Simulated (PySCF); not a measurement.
These 2 structures share the formula C4H8S. The calculation used PBE0-D3(BJ)/def2-SVP geometry optimisation, gas phase in PySCF. One conformer each; no zero-point energy, no entropy. No frequencies were run at this level. Point groups hold within 0.08 Å.

Question: Order them by energy at this level, lowest first, and give relative energies in kJ/mol.
A. `[CH2:1]=[CH:2][S:3][CH2:4][CH3:5]` with C1–C2–S3–C4 180°, C2–S3–C4–C5 180°
B. 2,2-dimethylthiirane, `CC1(C)CS1`

Answer: B (0.0), A (56.0).

As drawn, the lower has a three-membered ring, which the higher lacks; the higher has a C=C bond outside aromatic rings, which the lower lacks.

```json
{"SMILES": "CC1(C)CS1", "E (Eh)": "-554.86142", "E rel (kJ/mol)": "0.0", "dipole (D)": "2.05", "point group": "Cs", "A, B, C (MHz)": "5545, 3491, 3015"}
{"SMILES": "C=CSCC", "E (Eh)": "-554.84010", "E rel (kJ/mol)": "56.0", "dipole (D)": "1.73", "point group": "Cs", "A, B, C (MHz)": "16598, 1848, 1698"}
```

Question: How do the relative energies change in single points at PBE0/pcSseg-1 (no added dispersion term) on the same geometries?

Answer: 
```
   SMILES  PBE0-D3(BJ)/def2-SVP (kJ/mol)  PBE0/pcSseg-1 (kJ/mol)  shift
CC1(C)CS1                            0.0                     0.0    0.0
   C=CSCC                           56.0                    50.3   -5.7
```

Each column counts from its own lowest isomer. The order is unchanged; the largest shift is 5.7 kJ/mol.

Wall times with 13 atoms in the input: PBE0/pcSseg-1 NMR shielding (2 runs), 12 to 16 s each; PBE0-D3(BJ)/def2-SVP geometry optimisation (2 runs), 21 to 36 s each. They ran on one thread (processor not recorded). The times give a sense of scale, and aren't a controlled comparison.
